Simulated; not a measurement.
Band gap of solid bromine at several levels of theory

No measured gap is given here.

```
level (code)                 value (eV)  cell (Å³/atom)
------------------------  -------------  --------------
LDA                       1.48           34.23
LDA+SOC          1.35 (direct)           34.23
PBE                       1.62           34.23
PBE-D3(BJ)                1.32           31.05
PBE-D4                    1.32           30.81
r²SCAN-D4                 1.67           31.58
HSE06            2.94 (direct)           40.05
G0W0@PBEsol+SOC           2.89           34.23
```

Computed values are for a static lattice. Levels without +SOC have no spin–orbit coupling; where heavier elements are present it shifts gaps, mostly down, and can invert bands.  PBE-D3(BJ), PBE-D4, r²SCAN-D4: the gap is read on the k mesh or supercell of the run alone and can be too large. HSE06: the cell comes from a level without a dispersion term, which matters for the spacing of layers, chains or molecules. G0W0@PBEsol+SOC: spin–orbit coupling enters as the shift of the gap found with a semilocal functional. Values are at the measured cell (atoms relaxed with PBEsol); PBE-D3(BJ) at the level's own relaxed cell; PBE-D4 at the level's own equilibrium cell; r²SCAN-D4 at the level's own equilibrium cell; HSE06 at the level's own relaxed cell. Cutoffs and k meshes differ between the levels. The program's density-functional and Hartree–Fock values are scalar-relativistic unless marked +SOC, with PAW data made under PBE.

The program is a code for electronic structure.
